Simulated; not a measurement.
C4H6S, SMILES CC=C1CS1: vertical energies of changing the electron count, run with an electronic-structure code through its Python package.

The script, `c4h6s_ip.py`:
```python
"""Removing and adding an electron on C4H6S at fixed geometry."""

import dft as az


def single_point(molecule, charge=0, unpaired=0):
    calc = molecule.calculation().basis(gaussian="def2-SVPD").functional("r2scan0")
    if charge:
        calc = calc.charge(charge)
    if unpaired:
        calc = calc.spin("collinear", total=unpaired)
    report = calc.run(threads=1, backend="cpu").report
    if report["published_state_doubts"]:
        print("  doubts:", report["published_state_doubts"])
    return report["free_energy_ev"]

GEOMETRY = """
C    -1.26390   -0.50530    0.86840
C    -0.23940    0.55760    0.70530
C     0.66070    0.51740   -0.23880
C     1.30150   -0.15790   -1.33400
S     2.00670    1.36670   -0.75940
H    -1.24170   -1.23590    0.10220
H    -1.22400   -0.92240    1.84960
H    -2.25480    0.03200    0.75370
H    -0.23090    1.39970    1.45930
H     0.73590   -0.06200   -2.25990
H     1.81520   -1.04680   -1.12580
"""


def main() -> None:
    geometry = az.Crystal.molecule()
    for line in GEOMETRY.strip().splitlines():
        symbol, *xyz = line.split()
        geometry = geometry.atom(symbol, [float(v) for v in xyz])

    # total-energy differences at one geometry
    parent = single_point(geometry, 0, 0)
    cation = single_point(geometry, 1, 1)
    print(f"E(N)   = {parent:.5f} eV")
    print(f"E(N-1) = {cation:.5f} eV  (1 unpaired)")
    print(f"vertical ionisation energy {cation - parent:.3f} eV")
    anion = single_point(geometry, -1, 1)
    print(f"E(N+1) = {anion:.5f} eV  (1 unpaired)")
    print(f"vertical electron affinity {parent - anion:.3f} eV" + ("" if anion < parent else " (unbound in this basis)"))
    print(f"fundamental gap IP - EA = {cation + anion - 2 * parent:.3f} eV")


if __name__ == "__main__":
    main()
```

What does it cost to change the electron count at this fixed geometry?

At this unrelaxed geometry removing an electron costs 8.19 eV and an added one is unbound in this basis (by 1.45 eV).

What the script printed:

Output of `python c4h6s_ip.py`:
```text
E(N)   = -15069.37546 eV
E(N-1) = -15061.18570 eV  (1 unpaired)
vertical ionisation energy 8.190 eV
E(N+1) = -15067.92563 eV  (1 unpaired)
vertical electron affinity -1.450 eV (unbound in this basis)
fundamental gap IP - EA = 9.640 eV
```

What to keep in mind:
- Total energies depend on the basis set; only differences at equal settings carry meaning.
- The geometry is a force-field or estimated start, not a minimum of this method, and the basis set is short of its limit. All parts are taken at fixed geometry, without zero-point energy. At an unrelaxed start these energies can be a whole eV from those at the minimum, and a small affinity can change sign.
- A negative electron affinity means that the anion is unbound here; its size hangs on the basis and tends to about zero as the basis grows, and so does its part in any gap built on it.
- Timing: 45 s on 1 thread of AMD EPYC 9R45 96-Core Processor (Zen 5), on a shared host, peak memory 0.64 GiB.

(Lines on the test bed's own set-up are left out of the output.)
